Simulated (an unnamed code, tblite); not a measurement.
Forces on the cluster C₅ at its PBE-D4/def2-SVP geometry. Total charge 0; singlet.

The xTB rows come from tblite. Correlated methods freeze 5 core orbitals. The structure comes from a short search, and lower isomers may exist.

GFN1-xTB (tblite), largest force 2.69 eV/Å:

```xyz
5
positions Å, forces eV/Å
C     0.000   -0.001    0.000    0.006    0.000   -0.002
C     0.895   -0.881    2.282   -0.927    0.910   -2.356
C    -0.895    0.883   -2.281    0.929   -0.916    2.353
C    -0.444    0.439   -1.138   -0.671    0.657   -1.679
C     0.445   -0.440    1.138    0.663   -0.651    1.684
```

GFN2-xTB (tblite), largest force 2.11 eV/Å:

```
C 0.005 0.000 -0.002
C -0.728 0.715 -1.851
C 0.730 -0.720 1.848
C -0.371 0.362 -0.919
C 0.364 -0.357 0.923
```

B2PLYP/def2-TZVP (unnamed code), largest force 1.08 eV/Å:

```
C 0.007 0.002 -0.002
C -0.373 0.366 -0.947
C 0.374 -0.369 0.945
C -0.013 0.007 -0.008
C 0.005 -0.006 0.011
```

Wall-clock times with 5 atoms in the input: unnamed code, 3.8 s on 4 threads, on Arm Neoverse V2. The times give a sense of scale. The hosts were shared, and the unnamed code was a development build.
